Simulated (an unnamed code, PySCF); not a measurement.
Gas-phase reaction in SMILES: [LiH] (LiH) → Li atom + H atom (the H-Li bond breaks)

Wanted: bond dissociation energy (enthalpy at 298 K), in kcal/mol. Set-up: spin-orbit terms left out; valence correlation only; 6-31G* and kin with 6d, 5d where marked; non-relativistic; UHF or UKS for open shells. Basis-set limits of correlation are two-point, X^-3; Hartree-Fock from the larger set. Ab initio and DFT rows: single points at B3LYP-D3(BJ) geometries (unnamed code), with unscaled harmonic terms from B3LYP/6-31G* at its own minima.

```
species      coefficient  E at B3LYP/6-31G* (unnamed code), Eh  E at M06-2X/def2-TZVPD (PySCF), Eh  H(298 K) - E, kcal/mol
-----------  -----------  ------------------------------  ----------------------------------  ----------------------
[LiH] (LiH)           -1                        -8.08181                            -8.07004                    4.08
Li atom               +1                        -7.49098                            -7.48194                    1.48
H atom                +1                        -0.50027                            -0.49815                    1.48
```

Coupled cluster (unnamed code) is a level with limits of its own, used here on species with T1 under 0.025 (0.045 for open shells) and stable references: CCSD(T)/CBS(def2-TZVPPD,def2-QZVPPD). Value to compare with, CCSD(T)/CBS(def2-TZVPPD,def2-QZVPPD) (unnamed code): 56.5 kcal/mol. 1 Eh = 627.5095 kcal/mol.

**Question.** Compute it at each level from the table, and compare with CCSD(T)/CBS(def2-TZVPPD,def2-QZVPPD) (unnamed code).

**Answer.** 
- B3LYP/6-31G*: the sum of coefficient times E is 0.09056 Eh, or 56.83 kcal/mol; the thermal terms add -1.12. Result: 55.7 kcal/mol. Its difference against CCSD(T)/CBS(def2-TZVPPD,def2-QZVPPD) (unnamed code) is -0.8 kcal/mol.
- M06-2X/def2-TZVPD: the sum of coefficient times E is 0.08995 Eh, or 56.44 kcal/mol; the thermal terms add -1.12. Result: 55.3 kcal/mol. Its difference against CCSD(T)/CBS(def2-TZVPPD,def2-QZVPPD) (unnamed code) is -1.2 kcal/mol.
